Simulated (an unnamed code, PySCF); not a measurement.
Species: C2H2Cl4, net charge 0, singlet state. 
Geometry from a B3LYP-D3(BJ)/def2-TZVP (unnamed code) optimisation:
```
C
H 1 1.0846
C 1 1.5294 2 110.81
H 3 1.0846 1 110.81 2 180.00
Cl 3 1.7847 4 107.79 1 120.88
Cl 1 1.7847 2 107.79 3 -120.88
Cl 3 1.7847 4 107.79 1 -120.88
Cl 1 1.7847 2 107.79 3 120.88
```
Charge 0, spin multiplicity 1.


Wanted: enthalpy of formation at 298 K (from the atomisation energy, B3LYP-D3(BJ)/def2-TZVP harmonic zero-point and thermal terms from PySCF, and the atoms' enthalpies of formation in the G2/97 table; no spin-orbit terms, and no core term in the frozen-core levels), in kcal/mol. Valence correlation only, unless marked. UHF or UKS for open shells. Spin-orbit coupling is left out. No relativistic terms. The coupled-cluster limit lacks core correlation, which all-electron functionals hold. CBS(X,Y): correlation extrapolated as X^-3; Hartree-Fock from the larger set. The bracket is a focal-point correction in the basis named.

Measured: -35.7 kcal/mol (CRC Handbook, as tabulated in the package chemicals); it holds spin-orbit and relativistic effects, and any other conformers, which these rows lack, and core correlation, which the frozen-core levels lack. This is an older compilation, not checked against later work.

```
level                                                          program  enthalpy of formation at 298 K (kcal/mol)  error against measurement
-------------------------------------------------------------  -------  -----------------------------------------  -------------------------
HF/6-31G*                                                      unnamed                                      170.3                      206.0
B97M-V/def2-TZVPD                                              unnamed                                      -42.9                       -7.2
PBE0/def2-TZVPD                                                unnamed                                      -43.7                       -8.0
r2SCAN0/def2-TZVPD                                             unnamed                                      -28.2                        7.5
wB97X/def2-TZVPD                                               unnamed                                      -36.3                       -0.6
RPA@PBE/cc-pV(T+d)Z                                            unnamed                                       29.7                       65.4
CCSD/aug-cc-pV(D+d)Z                                           unnamed                                       20.9                       56.6
CCSD(T)/STO-3G                                                 unnamed                                        5.5                       41.2
CCSD(T)/6-31G*                                                 unnamed                                       20.6                       56.3
RI-MP2/CBS(cc-pV(T+d)Z,cc-pV(Q+d)Z)+[CCSD(T)-MP2]/cc-pV(T+d)Z  unnamed                                      -39.0                       -3.3
```
